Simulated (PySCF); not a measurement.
**trans-1-Chloro-1,1,2-Trifluoroethane (C₂H₂ClF₃): NMR shifts, electronic excitations and K edges in gas and solvents**

Aim: compute the NMR shifts, electronic excitations and K edges of trans-1-Chloro-1,1,2-Trifluoroethane (C₂H₂ClF₃) (`FCC(F)(F)Cl`), and see what a dielectric continuum does where one was used.

Programs: PySCF 2.14.0, with density-fitted response routines of our own. Each step states its level of theory. These are calculated values for one molecule, in the gas phase or a continuum, unless marked as measured. Atoms count from 0, in the outputs and in this text.

### Step 1. The molecule as given

8 atoms, charge 0, multiplicity 1; geometry from: GFN2-xTB.

Bonds of the start (Å): F0–C1 1.36, C1–C2 1.53, C2–F3 1.34, C2–F4 1.34, C2–Cl5 1.79, C1–H6 1.09, C1–H7 1.09.

### Step 2. Optimising the geometry at PBE0-D3(BJ)/def2-SVP

What the job is given:

```
{"job": {"xc": "PBE0", "basis": "def2-SVP", "d3": "d3bj", "grid": 1, "kind": "geom"}, "charge": 0, "multiplicity": 1}
F     -1.438087    -1.116192     0.014789
C     -0.806465     0.089350     0.010101
C      0.707891    -0.112843    -0.014622
F      1.138637    -0.802490     1.049131
F      1.104768    -0.793092    -1.097435
Cl     1.510728     1.487237    -0.021016
H     -1.118426     0.632820    -0.886736
H     -1.089989     0.624622     0.921223
```

Standard output:

```text
step   0  E = -836.18245085  max force = 0.010947
step   1  E = -836.18033295  max force = 0.018529
step   2  E = -836.18276746  max force = 0.010827
step   3  E = -836.18324880  max force = 0.003517
step   4  E = -836.18332693  max force = 0.000829
step   5  E = -836.18338567  max force = 0.001270
step   6  E = -836.18344420  max force = 0.002447
step   7  E = -836.18346404  max force = 0.001498
step   8  E = -836.18346866  max force = 0.000312
optimisation converged
```

Wall time 81 s (1 thread, shared host).

Step by step: (the energy doesn't fall at every step)

| step | energy from step 0 (eV) | largest force component (eV/Å) |
| --- | --- | --- |
| 0 | 0.0000 | 0.5629 |
| 1 | 0.0576 | 0.9528 |
| 2 | -0.0086 | 0.5567 |
| 3 | -0.0217 | 0.1809 |
| 4 | -0.0238 | 0.0426 |
| 5 | -0.0254 | 0.0653 |
| 6 | -0.0270 | 0.1258 |
| 7 | -0.0276 | 0.0770 |
| 8 | -0.0277 | 0.0160 |

Distances of close pairs at the start and the end, largest changes first:

| bond | before (Å) | after (Å) | change (Å) |
| --- | --- | --- | --- |
| C1–C2 | 1.528 | 1.516 | -0.012 |
| C2–Cl5 | 1.790 | 1.781 | -0.010 |
| C2–F4 | 1.339 | 1.331 | -0.007 |
| C1–H6 | 1.094 | 1.101 | +0.007 |
| C1–H7 | 1.094 | 1.101 | +0.007 |
| C2–F3 | 1.339 | 1.332 | -0.007 |
| F0–C1 | 1.361 | 1.358 | -0.003 |

The final coordinates are the input of the step that follows.

| at the end point | value |
| --- | --- |
| point group (found at 0.08 Å tolerance) | Cs |
| rotational constants (GHz, main isotopes) | 4.636, 2.010, 1.877 |
| dipole moment (D) | 1.84 |

### Step 3. Nuclear shieldings: PBE0/pcSseg-1 in dimethylsulfoxide

What the job is given:

```
{"job": {"kind": "nmr", "xc": "PBE0", "basis": "pcSseg-1", "solvent": "dimethylsulfoxide", "pop": true}, "charge": 0, "multiplicity": 1}
F     -0.203131    -1.572010     0.878252
C     -0.162356    -0.219853     0.755334
C      0.149249     0.146639    -0.682746
F      1.327301    -0.348911    -1.058641
F     -0.776605    -0.334181    -1.510024
Cl     0.192633     1.920968    -0.824795
H     -1.136382     0.217498     1.024889
H      0.624054     0.199019     1.402257
```

Level: GIAO PBE0/pcSseg-1 NMR shielding, non-relativistic, IEF-PCM dimethylsulfoxide.

Standard output:

```text
coarse grid: 8296 points
cycle   1  E = -836.3859930517  dE =  8.775e-01  |g| = 8.516e-01  |ddm| = 2.387e+00
cycle   2  E = -836.2239845313  dE =  1.620e-01  |g| = 1.335e+00  |ddm| = 1.124e+00
cycle   3  E = -836.5134920107  dE = -2.895e-01  |g| = 3.556e-02  |ddm| = 6.919e-01
cycle   4  E = -836.5136558444  dE = -1.638e-04  |g| = 2.097e-02  |ddm| = 3.922e-02
cycle   5  E = -836.5137301474  dE = -7.430e-05  |g| = 5.790e-03  |ddm| = 1.959e-02
cycle   6  E = -836.5137368368  dE = -6.689e-06  |g| = 9.033e-04  |ddm| = 5.068e-03
final grid: 79720 points
cycle   7  E = -836.5667177920  dE = -3.589e-05  |g| = 6.039e-03  |ddm| = 1.676e-02
cycle   8  E = -836.5667135313  dE =  4.261e-06  |g| = 7.988e-03  |ddm| = 7.635e-03
cycle   9  E = -836.5667238884  dE = -1.036e-05  |g| = 7.653e-04  |ddm| = 4.122e-03
cycle  10  E = -836.5667239629  dE = -7.452e-08  |g| = 1.789e-04  |ddm| = 6.095e-04
cycle  11  E = -836.5667239690  dE = -6.040e-09  |g| = 4.419e-05  |ddm| = 1.386e-04
cycle  12  E = -836.5667239694  dE = -3.845e-10  |g| = 1.267e-05  |ddm| = 3.604e-05
converged SCF energy = -836.5667239694

GIAO shielding tensors (ppm)
atom      isotropic    diamagn.    paramagn.     s11        s22        s33       span
  0 F      426.075     470.257     -44.182    396.606    415.971    465.647     69.041
  1 C       99.463     242.408    -142.945     76.914     78.149    143.325     66.411
  2 C       50.519     240.338    -189.819     39.811     54.379     57.367     17.556
  3 F      259.005     472.207    -213.202    172.203    292.265    312.548    140.345
  4 F      259.301     472.194    -212.893    172.725    292.397    312.780    140.054
  5 Cl     640.089    1145.659    -505.570    366.513    507.538   1046.216    679.703
  6 H       26.402      26.756      -0.355     22.283     27.906     29.015      6.733
  7 H       26.400      26.755      -0.355     22.297     27.893     29.010      6.713
```

Wall time 25 s (1 thread, shared host).

The references, computed at this level on geometries of the same kind, shield at (ppm): 1H TMS 31.24, 13C TMS 185.5, 19F CFCl3 180.6. Their shielding less the atom's gives the shift. The references are single molecules in the same continuum, so shifts against H2O, NH3, PH3, H3PO4 or CFCl3 are not on the usual liquid scales and can be off by tens of ppm. Atoms listed in one row are averaged.

| atoms | environment | σ (ppm) | δ (ppm) |
| --- | --- | --- | --- |
| C2 | fully substituted sp3 carbon bonded to Cl and 2 F | 50.5 | 135.0 |
| C1 | sp3 CH2 bonded to F | 99.5 | 86.0 |
| H6, H7 | hydrogen on an sp3 CH2 bonded to F | 26.40 | 4.84 |
| F3, F4 | fluorine of a CF2 group | 259.2 | -78.6 |
| F0 | fluorine on an sp3 carbon | 426.1 | -245.5 |
| Cl5 | chlorine bonded to C | 640 | – |

The run also stored atomic charges by several schemes (e):

| atoms | Mulliken | IAO | Hirshfeld | ESP fit |
| --- | --- | --- | --- | --- |
| F0 | -0.33 | -0.31 | -0.12 | -0.20 |
| C1 | 0.19 | 0.01 | 0.01 | 0.06 |
| C2 | 0.42 | 0.56 | 0.20 | 0.16 |
| F3, F4 | -0.25 | -0.27 | -0.09 | -0.10 |
| Cl5 | -0.10 | -0.08 | -0.05 | -0.09 |

Mayer bond orders: F0–C1 0.91, C1–C2 0.93, C2–F3 1.00, C2–F4 1.00, C2–Cl5 1.02.

### Step 4. Nuclear shieldings: PBE0/pcSseg-1 in methanol

The job, as its differences from that of step 3:

```diff
@@ -1,2 +1,2 @@
-{"job": {"kind": "nmr", "xc": "PBE0", "basis": "pcSseg-1", "solvent": "dimethylsulfoxide", "pop": true}, "charge": 0, "multiplicity": 1}
+{"job": {"kind": "nmr", "xc": "PBE0", "basis": "pcSseg-1", "solvent": "methanol", "pop": false}, "charge": 0, "multiplicity": 1}
 F     -0.203131    -1.572010     0.878252
```

Level: GIAO PBE0/pcSseg-1 NMR shielding, non-relativistic, IEF-PCM methanol.

Standard output:

```text
coarse grid: 8296 points
cycle   1  E = -836.3858427810  dE =  8.776e-01  |g| = 8.518e-01  |ddm| = 2.387e+00
cycle   2  E = -836.2234656914  dE =  1.624e-01  |g| = 1.336e+00  |ddm| = 1.125e+00
cycle   3  E = -836.5134059561  dE = -2.899e-01  |g| = 3.556e-02  |ddm| = 6.928e-01
cycle   4  E = -836.5135700694  dE = -1.641e-04  |g| = 2.093e-02  |ddm| = 3.921e-02
cycle   5  E = -836.5136441893  dE = -7.412e-05  |g| = 5.802e-03  |ddm| = 1.957e-02
cycle   6  E = -836.5136509067  dE = -6.717e-06  |g| = 9.100e-04  |ddm| = 5.084e-03
final grid: 79720 points
cycle   7  E = -836.5666321491  dE = -3.589e-05  |g| = 6.042e-03  |ddm| = 1.676e-02
cycle   8  E = -836.5666278772  dE =  4.272e-06  |g| = 7.995e-03  |ddm| = 7.639e-03
cycle   9  E = -836.5666382490  dE = -1.037e-05  |g| = 7.655e-04  |ddm| = 4.126e-03
cycle  10  E = -836.5666383236  dE = -7.458e-08  |g| = 1.791e-04  |ddm| = 6.105e-04
cycle  11  E = -836.5666383297  dE = -6.064e-09  |g| = 4.433e-05  |ddm| = 1.389e-04
cycle  12  E = -836.5666383301  dE = -3.831e-10  |g| = 1.273e-05  |ddm| = 3.616e-05
converged SCF energy = -836.5666383301

GIAO shielding tensors (ppm)
atom      isotropic    diamagn.    paramagn.     s11        s22        s33       span
  0 F      425.942     470.245     -44.303    396.449    415.895    465.481     69.032
  1 C       99.469     242.406    -142.937     76.910     78.174    143.323     66.413
  2 C       50.533     240.330    -189.798     39.802     54.398     57.397     17.595
  3 F      258.944     472.200    -213.256    172.151    292.197    312.483    140.332
  4 F      259.239     472.187    -212.948    172.673    292.330    312.714    140.040
  5 Cl     640.110    1145.659    -505.549    366.560    507.566   1046.204    679.645
  6 H       26.408      26.763      -0.355     22.290     27.913     29.021      6.731
  7 H       26.406      26.762      -0.356     22.304     27.900     29.015      6.711
```

Wall time 21 s (1 thread, shared host).

In short: δ C2 134.9, C1 86.0, F3 -78.6, F0 -245.4, H6 4.83 ppm (means over like atoms).

### Step 5. TDDFT and polarisability: PBE0/def2-SVPD

The job, as its differences from that of step 4:

```diff
@@ -1,2 +1,2 @@
-{"job": {"kind": "nmr", "xc": "PBE0", "basis": "pcSseg-1", "solvent": "methanol", "pop": false}, "charge": 0, "multiplicity": 1}
+{"job": {"kind": "uv", "xc": "PBE0", "basis": "def2-SVPD", "dynamic": true, "nstates": 6, "ntriplets": 0}, "charge": 0, "multiplicity": 1}
 F     -0.203131    -1.572010     0.878252
```

Method: TDDFT PBE0/def2-SVPD, vertical, gas phase, core orbitals frozen in the response.

Standard output:

```text
coarse grid: 8296 points
cycle   1  E = -836.0013900030  dE =  8.402e-01  |g| = 8.014e-01  |ddm| = 3.461e+00
cycle   2  E = -835.8310194661  dE =  1.704e-01  |g| = 1.293e+00  |ddm| = 1.906e+00
cycle   3  E = -836.1213989840  dE = -2.904e-01  |g| = 4.192e-02  |ddm| = 1.165e+00
cycle   4  E = -836.1216357111  dE = -2.367e-04  |g| = 2.315e-02  |ddm| = 8.990e-02
cycle   5  E = -836.1217265135  dE = -9.080e-05  |g| = 8.230e-03  |ddm| = 3.143e-02
cycle   6  E = -836.1217397687  dE = -1.326e-05  |g| = 1.143e-03  |ddm| = 1.024e-02
cycle   7  E = -836.1217400438  dE = -2.751e-07  |g| = 2.440e-04  |ddm| = 2.178e-03
final grid: 79720 points
cycle   8  E = -836.2155328790  dE = -2.335e-05  |g| = 6.191e-03  |ddm| = 4.218e-02
cycle   9  E = -836.2155263234  dE =  6.556e-06  |g| = 8.914e-03  |ddm| = 1.290e-02
cycle  10  E = -836.2155403481  dE = -1.402e-05  |g| = 6.710e-04  |ddm| = 7.296e-03
cycle  11  E = -836.2155404396  dE = -9.146e-08  |g| = 1.338e-04  |ddm| = 8.791e-04
cycle  12  E = -836.2155404428  dE = -3.194e-09  |g| = 4.562e-05  |ddm| = 1.750e-04
cycle  13  E = -836.2155404431  dE = -3.761e-10  |g| = 1.251e-05  |ddm| = 5.840e-05
converged SCF energy = -836.2155404431

Static polarisability (au): isotropic 42.681, principal 38.077 39.593 50.372

Singlet excitations
state   eV       nm        f      main configurations
  1   7.8706    157.5   0.00039   H->L 0.96
  2   7.8904    157.1   0.00823   H-1->L 0.95
  3   8.9922    137.9   0.08580   H-2->L 0.92
  4   9.1772    135.1   0.00058   H-3->L 0.69, H->L+1 0.25
  5   9.3004    133.3   0.05137   H-1->L+1 0.95
  6   9.3071    133.2   0.03498   H->L+1 0.69, H-3->L 0.24
```

It took 39 s on 1 thread, shared host.

Frontier orbitals and where they lie:

| orbital | eV | atoms |
| --- | --- | --- |
| HOMO−3 | -10.89 | F0 47 %, C1 22 %, H7 10 % |
| HOMO−2 | -10.63 | Cl5 22 %, F0 20 %, C1 14 % |
| HOMO−1 | -9.89 | Cl5 76 %, C2 9 %, F0 6 % |
| HOMO | -9.88 | Cl5 81 %, C2 5 %, F3 4 % |
| LUMO | -0.23 | Cl5 54 %, C2 27 %, C1 6 % |
| LUMO+1 | 0.61 | C1 25 %, Cl5 25 %, H6 11 % |
| LUMO+2 | 1.34 | Cl5 29 %, F0 18 %, H7 11 % |

With each of the 6 states as a Gaussian band of 0.4 eV half-width at 1/e, the curve within the window shown has maxima at 157 nm (ε 350), 135 nm (ε 6,000) L/(mol cm). Beyond the last state computed it falls off for lack of states. The curve at chosen wavelengths:

nm, ε (L/mol/cm) and a bar:
```
      129       2297 ###########
      131       3891 ###################
      132       4656 #######################
      134       5757 #############################
      136       5983 ##############################
      137       5748 #############################
      139       4739 ########################
      140       4072 ####################
      142       2698 #############
      144       1559 ########
      145       1133 ######
      147        573 ###
      149        322 #
      150        275 #
      152        269 #
      154        312 #
      155        332 #
      157        351 ##
      159        331 #
      160        307 #
      162        244 #
      163        210 #
      165        143 #
      167         89 
      168         68 
      170         37
```

Ground-state properties from the same run:

| property | computed |
| --- | --- |
| dipole moment (D) | 1.95 |
| polarisability (Å³) | 6.32 |
| HOMO–LUMO gap (eV) | 9.64 |
| −ε(HOMO) (eV) | 9.88 |
| C6 with itself (au) | 925 |

[end of part 1 of 2]
